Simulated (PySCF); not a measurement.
**doublet [NH4]2+: levels of theory compared**

Aim: a comparison of 4 runs (UHF/STO-3G, UHF/3-21G, UB3LYP/6-31G*, USCS-MP2/def2-TZVPP) of doublet [NH4]2+. 

Program for the calculation: PySCF 2.14.0.

1 further run of the same task is left out (set aside as unsound or not needed).

## Step 1: Starting point

The species is [NH4]2+ (5 atoms), meant as a doublet with charge +2. As SMILES of the parent species, `[NH4+]`. Geometry: relaxed at GFN2-xTB. That shape belongs to the parent species and isn't relaxed for this state.

Bond lengths: N1–H2 1.030 Å, N1–H3 1.029 Å, N1–H4 1.030 Å, N1–H5 1.030 Å. Angles: H2–N1–H3 109.5°, H2–N1–H4 109.4°, H2–N1–H5 109.5°, H3–N1–H4 109.5°, H3–N1–H5 109.4°, H4–N1–H5 109.5°.

## Step 2: The energy at UHF/STO-3G (run 1)

File input.py:

```python
from pyscf import gto, scf

mol = gto.M(
    atom='''
N      0.000151     0.000094    -0.000019
H      0.861469    -0.851737     1.522458
H     -1.847963     0.411091     0.447015
H      0.045505    -1.204417    -1.527314
H      0.940857     1.644969    -0.442139
''',
    verbose=3,
    unit='bohr',
    charge=2,
    max_memory=1860,
    spin=1,
    basis='sto-3g',
)

hf = scf.UHF(mol)
hf.conv_tol = 1e-10
hf.kernel()
if not hf.converged:
    hf = hf.newton().run(hf.mo_coeff, hf.mo_occ)

e_tot = hf.e_tot
print('Final energy', e_tot)
```

Run with:

```console
$ OMP_NUM_THREADS=1 python input.py
```

Standard output:

```text
converged SCF energy = -54.9101390675604  <S^2> = 0.75061744  2S+1 = 2.0006173
Final energy -54.910139067560394
```

Run time: 0.58 s. Hardware: 1 thread of Arm Neoverse V1, shared host; peak memory 0.1 GiB.

## Step 3: A single-point energy at UHF/3-21G (run 2)

File mol.xyz:

```xyz
5
H4N
N      0.000080     0.000050    -0.000010
H      0.455870    -0.450720     0.805650
H     -0.977900     0.217540     0.236550
H      0.024080    -0.637350    -0.808220
H      0.497880     0.870480    -0.233970
```

File input.py:

```python
from pyscf import gto

mol = gto.Mole()
mol.atom = 'mol.xyz'
mol.max_memory = 1860
mol.charge = 2
mol.basis = '3-21g'
mol.verbose = 3
mol.spin = 1
mol.build()

mf = mol.UHF()
mf.conv_tol = 1e-10
mf.kernel()
if not mf.converged:
    mf = mf.newton().run(mf.mo_coeff, mf.mo_occ)

energy = mf.e_tot
print('Final energy', energy)
```

Run with:

```console
$ OMP_NUM_THREADS=1 python input.py
```

Standard output:

```text
converged SCF energy = -55.2885546708246  <S^2> = 0.75140437  2S+1 = 2.0014039
Final energy -55.28855467082458
```

Wall time 0.7 s (1 thread of Arm Neoverse V1, shared host); peak memory 0.12 GiB.

Run 3 isn't shown in full; the table further down has it.

## Step 4: The energy at USCS-MP2/def2-TZVPP (run 4)

File run.py:

```python
from pyscf import gto, mp

mol = gto.M(
    atom='''
N      0.000151     0.000094    -0.000019
H      0.861469    -0.851737     1.522458
H     -1.847963     0.411091     0.447015
H      0.045505    -1.204417    -1.527314
H      0.940857     1.644969    -0.442139
''',
    unit='bohr',
    max_memory=1860,
    charge=2,
    spin=1,
    basis='def2-tzvpp',
    verbose=3,
)

calc0 = mol.UHF()
calc0.conv_tol = 1e-10
calc0.kernel()
if not calc0.converged:
    calc0 = calc0.newton().run(calc0.mo_coeff, calc0.mo_occ)

pt = mp.MP2(calc0, frozen=1).run()
energy = calc0.e_tot + 1.2 * pt.e_corr_os + pt.e_corr_ss / 3
print(f'total energy: {energy:.8f} hartree')
```

Run with:

```console
$ OMP_NUM_THREADS=1 python run.py
```

Standard output:

```text
converged SCF energy = -55.6315092136033  <S^2> = 0.75701166  2S+1 = 2.0069994
E(UMP2) = -55.8143503187397  E_corr = -0.182841105136464
E(SCS-UMP2) = -55.8192202444474  E_corr = -0.187711030844107
total energy: -55.81922024 hartree
```

It took 3.3 s on 1 thread of Arm Neoverse V1, shared host; peak memory 0.18 GiB.

## Step 5: All runs side by side

| run | level | integration grid | frozen core orbitals | energy (Eh) | HOMO energy (eV) | LUMO energy (eV) | ⟨S²⟩ | wall time |
| --- | --- | --- | --- | --- | --- | --- | --- | --- |
| 1 | UHF/STO-3G | – | – | -54.910139 | -38.79 | -24.97 | 0.751 | 0.58 s |
| 2 | UHF/3-21G | – | – | -55.288555 | -38.37 | -24.48 | 0.751 | 0.7 s |
| 3 | UB3LYP/6-31G* (spherical functions) | 5 | – | -55.915622 | -33.86 | -30.67 | 0.751 | 4.8 s |
| 4 | USCS-MP2/def2-TZVPP | – | 1 | -55.819220 | -38.26 | -23.98 | 0.757 | 3.3 s |

## Step 6: Summary of results

| quantity | value |
| --- | --- |
| run 4: total energy | -55.81922 Eh |
| run 4: HOMO energy (Hartree–Fock orbitals) (highest over α and β) | -38.26 eV |
| run 4: LUMO energy (Hartree–Fock orbitals) (lowest over α and β) | -23.98 eV |
| run 4: correlation energy (1 core orbital frozen) | -187.7 mEh |
| run 4: ⟨S²⟩ of the reference determinant | 0.757 |

**Reading.** In run 1 the basis is minimal, so the values are rough. All runs together took 9.4 s, the longest 4.8 s.
